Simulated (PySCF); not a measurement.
CHCl$_{3}$, charge -1, doublet, at the geometry of the source list (a state made from the parent by changing its charge; the spin is typed, not shown lowest) (in this run its highest filled SCF level lies above zero, so its values depend strongly on the basis, on diffuse functions most of all). Base run: PySCF with DF-PBE/STO-3G.

Here is a job for PySCF.
```python
from pyscf import gto, scf, dft

mol = gto.M(
    atom='''
Cl   -0.80000000    1.48110000   -0.43510000
C     0.00290000    0.00110000    0.11580000
Cl   -0.90250000   -1.42970000   -0.40560000
Cl    1.66890000   -0.06370000   -0.48340000
H     0.03060000    0.01120000    1.20840000
''',
    basis='sto-3g',
    charge=-1,
    spin=1,
    verbose=4,
)

mf = dft.UKS(mol)
mf.xc = 'pbe'
mf = mf.density_fit(auxbasis='def2-universal-jkfit')
mf.kernel()
```

Variants of this job, named by their change:

| change | basis functions | E (Eh) | HOMO (eV) | core-seconds (rough) |
|---|---|---|---|---|
| base | 33 | -1402.94389 | 9.36 | 5 |
| basis = pcseg-0 | 50 | -1416.86497 | 5.05 | 7 |
| basis = 3-21G | 50 | -1411.73739 | 4.47 | 6 |
| basis = 6-31G* | 70 | -1418.57559 | 4.12 | 10 |
| basis = cc-pVDZ | 73 | -1418.64705 | 4.33 | 10 |
| basis = 6-31G** | 73 | -1418.57684 | 4.12 | 9 |
| basis = cc-pV(D+d)Z | 88 | -1418.65671 | 4.22 | 10 |
| basis = 6-311G** | 102 | -1418.69806 | 3.46 | 8 |
| basis = aug-cc-pVDZ | 113 | -1418.70066 | 1.92 | 20 |
| basis = aug-pcseg-1 | 113 | -1418.63034 | 1.75 | 20 |
| basis = 6-311+G(2d,p) | 138 | -1418.72188 | 2.64 | 10 |
| basis = pc-2 | 146 | -1418.75372 | 3.22 | 20 |
| basis = aug-cc-pVTZ | 219 | -1418.75778 | 1.58 | 30 |

Totals compare only among sets that treat the same electrons; sets with core potentials leave the core out.

Open shells are given as the SCF converged; they aren't shown to be the lowest states, and a large step between rows can be another state.
